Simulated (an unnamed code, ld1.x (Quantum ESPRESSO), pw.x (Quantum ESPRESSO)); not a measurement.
**From atom to crystal: TM potential for astatine**

```json
{"Element": "astatine (At)", "Generator": "ld1.x (Quantum ESPRESSO) 7.5", "Type": "norm-conserving Troullier–Martins (Kleinman–Bylander form)", "Functional": "PBE", "Relativity": "scalar-relativistic", "Frozen core": "[Xe] 4f14 5d10", "Valence charge": "7", "Reference configuration": "6s2 6p5", "Partial waves": "6p (bound): rc 2.56 bohr; 6s (bound): rc 1.80 bohr", "Local potential": "the s channel", "Core correction": "Bessel-smoothed model core inside 1.40 bohr"}
```

Atomic tests: cutoffs needed: 30 Ry and 55 Ry (the cutoffs (Ry, on a coarse ladder) from which the occupation-weighted sum of valence levels, in a spherical-Bessel basis at the reference potential, stays within 10 and 1 mRy of its value at 400 Ry); ghost test: no extra level below or beside the all-electron valence levels (p, s, d, f tested) (spherical-Bessel basis up to 400 Ry, 20 bohr box); largest excitation error: -321 meV (all-electron minus pseudo) for 6s2 6p1, out of 7 test configurations.

Crystal test: bcc At in pw.x 7.5, no spin, 11³ k-points, Fermi–Dirac smearing 0.01 Ry, cutoffs 70/280 Ry. The reference is all-electron LAPW (unnamed code) with the same functional, mesh and smearing; V0 and B0 come from Birch–Murnaghan fits to the pressures at five volumes. Errors are pseudo minus all-electron; Δ is the rms difference of the E(V) curves that follow from these fits, minima aligned, over ±6 % about the mean V0. Mesh and smearing are coarse, so the numbers serve the comparison and aren't converged zero-temperature values; the lattice is a test structure that the element need not adopt.

```
V (Å³/atom)  P all-electron (GPa)  P pseudo (GPa)
     38.580                  1.19           -6.03
     39.596                  0.51           -5.96
     40.611                 -0.07           -5.88
     41.626                 -0.56           -5.78
     42.642                 -0.97           -5.67
```

All-electron: a0 = 4.326 Å (V0 = 40.47 Å³/atom), B0 = 21.7 GPa.

Pseudopotential: mean pressure error (GPa): -5.88. The pressure does not cross zero within the volumes sampled, so no fit is given. This is a poor potential for the solid. The pseudo pressure rises with volume over the whole range, a mechanical instability.

Problem. At the middle volume, how do free energy and pressure move when the wave cutoff is lowered (ecutrho kept at four times it)?

Solution.

| cutoff (Ry) | shift of F (meV/atom) | shift of P (GPa) |
| --- | --- | --- |
| 32 | +64.9 | -1.27 |
| 42 | +19.5 | +0.01 |
| 56 | +8.7 | -0.14 |

Input at the middle volume:

```
&control
  calculation='scf', prefix='x', pseudo_dir='./', outdir='./tmp', tstress=.true., disk_io='none'
/
&system
  ibrav=0, nat=1, ntyp=1, ecutwfc=70, ecutrho=280, nbnd=11,
  occupations='smearing', smearing='fd', degauss=0.01
/
&electrons
  conv_thr=1e-09, mixing_beta=0.4, electron_maxstep=70
/
ATOMIC_SPECIES
At 1.0 At.UPF
CELL_PARAMETERS angstrom
  -2.16534897 2.16534897 2.16534897
  2.16534897 -2.16534897 2.16534897
  2.16534897 2.16534897 -2.16534897
ATOMIC_POSITIONS crystal
At 0.0000 0.0000 0.0000
K_POINTS automatic
11 11 11 0 0 0
```

```bash
pw.x < At.scf.in > At.scf.out
```

Lines of the output:

```
Message from routine setup:
     using ibrav=0 with symmetry is DISCOURAGED, use correct ibrav instead
     lattice parameter (alat)  =       7.0874  a.u.
     unit-cell volume          =     274.0566 (a.u.)^3
     number of electrons       =         7.00
     number of Kohn-Sham states=           11
     kinetic-energy cutoff     =      70.0000  Ry
     charge density cutoff     =     280.0000  Ry
     scf convergence threshold =      1.0E-09
     Exchange-correlation= PBE
     number of k points=    56  Fermi-Dirac smearing, width (Ry)=  0.0100
     iteration #  1     ecut=    70.00 Ry     beta= 0.40
     total energy              =     -73.99008923 Ry
     estimated scf accuracy    <       0.00237549 Ry
     iteration #  2     ecut=    70.00 Ry     beta= 0.40
     total energy              =     -73.99013403 Ry
     estimated scf accuracy    <       0.00055299 Ry
     iteration #  3     ecut=    70.00 Ry     beta= 0.40
     total energy              =     -73.99020901 Ry
     estimated scf accuracy    <       0.00001579 Ry
     iteration #  4     ecut=    70.00 Ry     beta= 0.40
     total energy              =     -73.99021077 Ry
     estimated scf accuracy    <       0.00000022 Ry
     iteration #  5     ecut=    70.00 Ry     beta= 0.40
     total energy              =     -73.99021084 Ry
     estimated scf accuracy    <          2.4E-09 Ry
     iteration #  6     ecut=    70.00 Ry     beta= 0.40
     the Fermi energy is     4.7411 ev
!    total energy              =     -73.99021084 Ry
     estimated scf accuracy    <          9.1E-10 Ry
     smearing contrib. (-TS)   =      -0.00733224 Ry
     The total energy is F=E-TS. E is the sum of the following terms:
     one-electron contribution =       3.51317116 Ry
     hartree contribution      =       1.37329922 Ry
     xc contribution           =     -57.07975011 Ry
     ewald contribution        =     -21.78959887 Ry
     convergence has been achieved in   6 iterations
          total   stress  (Ry/bohr**3)                   (kbar)     P=      -58.76
     Message from routine punch:
     Nothing written, as per user request (disk_io='none')
```

The run at the middle volume (56 k-points, 6 iterations) took about 15 s on one core of a shared host (Intel(R) Xeon(R) 6975P-C, 192 threads, 756 GiB, load 149).
